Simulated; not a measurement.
# GeN⁺, triplet: the ladder up to UCCSDT(Q)

Geometry: that of the GeN, quartet, kept fixed.

| atom | x (Å) | y (Å) | z (Å) |
| --- | --- | --- | --- |
| Ge | 0.0000 | 0.0000 | 0.0000 |
| N | 0.0000 | 0.0000 | 2.0031 |

Basis cc-pVTZ. Correlated methods freeze the noble-gas cores and the filled d shells of p-block atoms, which leaves 8 electrons in 58 orbitals. Prefix R: restricted or restricted open-shell reference; prefix U: unrestricted. Active spaces: valence = (8e, 8o) chosen from the atoms' valence shells. No spin–orbit coupling is included, and no scalar relativity.

Full CI isn't at hand for all of this; UCCSDT(Q) serves as the reference, and is uncertain by the last step of the cluster series or more. The frozen core follows each run's orbitals, which can shift R against U totals by a few meV for light atoms and by up to 0.1 eV past Ca.

* UHF ⟨S²⟩: 2.046
* T1 diagnostic (RCCSD): 0.0318
* largest doubles amplitude (RCCSD): 0.071
* T1 diagnostic (UCCSD): 0.0325

Problem. From what is known of these methods and the diagnostics, rank them by the size of their error in total energy against UCCSDT(Q) in cc-pVTZ, smallest first (an estimate: the text doesn't fix the numbers).
A. UCCSD(T)
B. UHF
C. UCCSD
D. UCCSDT
E. UMP2

Solution. D (1.6 kJ/mol), A (5.5 kJ/mol), C (27.8 kJ/mol), E (108.9 kJ/mol), B (590.3 kJ/mol).

All errors are against UCCSDT(Q) in cc-pVTZ. Within each family the higher level lies nearer, as is usual though not guaranteed.

Natural occupations of CASSCF (valence space) about the gap: 1.990 1.957 1.931 0.990 0.990 0.062 0.039 0.039; effectively unpaired electrons, Σ n²(2−n)², 2.05.

Cost: 91 timed runs behind this (inputs of 2 atoms) needed 0.63 s to 2.4 min of wall time each (median 7.5 s), on one thread of AMD EPYC 7R43. For example: CCSD(T)/cc-pVTZ (10 runs), 4.2 to 44 s each; CCSDT(Q)/cc-pVTZ (10 runs), 36 s to 2.4 min each. Launch command: `dft run in.yaml --threads 1 --pin off --events-out ev --progress --plain --max-ram 2393MiB`. Each time covers all that its run computed. The hosts were shared, so the times are rough. The program was a development build.
